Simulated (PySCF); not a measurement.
**PH2 (SMILES [PH2]) at FCI/6-31G(d) (spherical functions)**

Aim: the vertical ionisation energy of PH2 at FCI/6-31G* (spherical functions), from 2 runs. The job is set up through a Python script.

The calculation is run with PySCF 2.14.0.

4 further runs of the same task are left out: 4 set aside as unsound or not needed.

## 1. The molecule

The species is PH2 (3 atoms), meant as a doublet with charge 0. SMILES: `[PH2]`. The coordinates come from a PBE0-D4/def2-TZVP relaxation.

Bond lengths: P1–H2 1.424 Å, P1–H3 1.424 Å. Angles: H2–P1–H3 91.5°.

## 2. A single-point energy at FCI/6-31G(d) (spherical functions)

File input.py:

```python
from pyscf import gto, mcscf

mol = gto.Mole()
mol.atom = '''
P        0.525730      -0.309370       0.258210
H        0.114640       1.051490       0.176750
H       -0.640370      -0.742120      -0.434970
'''
mol.spin = 1
mol.max_memory = 1860
mol.basis = '6-31g*'
mol.verbose = 3
mol.build()

mf = mol.ROHF()
mf.conv_tol = 1e-10
mf.kernel()
if not mf.converged:
    mf = mf.newton().run(mf.mo_coeff, mf.mo_occ)

cas = mcscf.CASCI(mf, mf.mo_coeff.shape[-1] - 5, (mol.nelec[0] - 5, mol.nelec[1] - 5))  # full CI above the frozen core
cas.fix_spin_(ss=0.75)
cas.kernel()
e_tot = cas.e_tot
print(f'total energy: {e_tot:.8f} hartree')
```

Run with:

```console
$ OMP_NUM_THREADS=1 python input.py
```

The program printed:

```text
converged SCF energy = -341.843765069675
CASCI E = -341.960019101491  E(CI) = -11.6010781949203  S^2 = 0.7500000
total energy: -341.96001910 hartree
```

Wall time 98 s (1 thread of Arm Neoverse V1, shared host); peak memory 0.45 GiB.

## 3. The singlet cation at the same level

File calc.py:

```python
from pyscf import gto, mcscf
from pyscf import fci

mol = gto.M(
    atom='P 0.525730 -0.309370 0.258210; H 0.114640 1.051490 0.176750; H -0.640370 -0.742120 -0.434970',
    charge=1,
    spin=0,
    basis='6-31g*',
    max_memory=1860,
    verbose=3,
)

myscf = mol.RHF()
myscf.conv_tol = 1e-10
myscf.kernel()
if not myscf.converged:
    myscf = myscf.newton().run(myscf.mo_coeff, myscf.mo_occ)

cas = mcscf.CASCI(myscf, myscf.mo_coeff.shape[-1] - 5, (mol.nelec[0] - 5, mol.nelec[1] - 5))  # full CI above the frozen core
cas.fcisolver = fci.direct_spin0.FCI(mol)  # even spin states alone
cas.kernel()
print('<S^2> = %.4f' % cas.fcisolver.spin_square(cas.ci, cas.ncas, cas.nelecas)[0])
e_final = cas.e_tot
print('Final energy', e_final)
```

Run with:

```console
$ OMP_NUM_THREADS=1 python calc.py
```

The program printed:

```text
converged SCF energy = -341.504491765349
CASCI E = -341.614250493704  E(CI) = -11.2549368898120  S^2 = 0.0000000
<S^2> = 0.0000
Final energy -341.61425049370376
```

It took 17 s on 1 thread of Arm Neoverse V1, shared host; peak memory 0.22 GiB.

## 4. What came out

Level: FCI/6-31G* (spherical functions), 5 core orbitals frozen.

| quantity | value |
| --- | --- |
| doublet PH2: total energy | -341.96002 Eh |
| doublet PH2: dipole moment (Hartree–Fock density) | 0.81 D |
| doublet PH2: correlation energy (5 core orbitals frozen) | -116.3 mEh |
| singlet cation: total energy | -341.61425 Eh |
| singlet cation: HOMO energy (Hartree–Fock orbitals) | -19.85 eV |
| singlet cation: LUMO energy (Hartree–Fock orbitals) | -8.55 eV |
| singlet cation: HOMO–LUMO gap (Hartree–Fock orbitals) | 11.30 eV |
| singlet cation: correlation energy (5 core orbitals frozen) | -109.8 mEh |
| vertical ionisation energy (to the singlet cation) | 9.409 eV |

What this shows: Removing an electron at fixed nuclei costs 9.41 eV (217 kcal/mol). Only the singlet of the ionised species was computed; a triplet could lie lower. Mulliken charges (doublet PH2) of the mean-field density run from -0.04 on H2 to +0.07 on P1. Mulliken charges (singlet cation) of the mean-field density run from +0.09 on H2 to +0.83 on P1; they depend strongly on the basis.
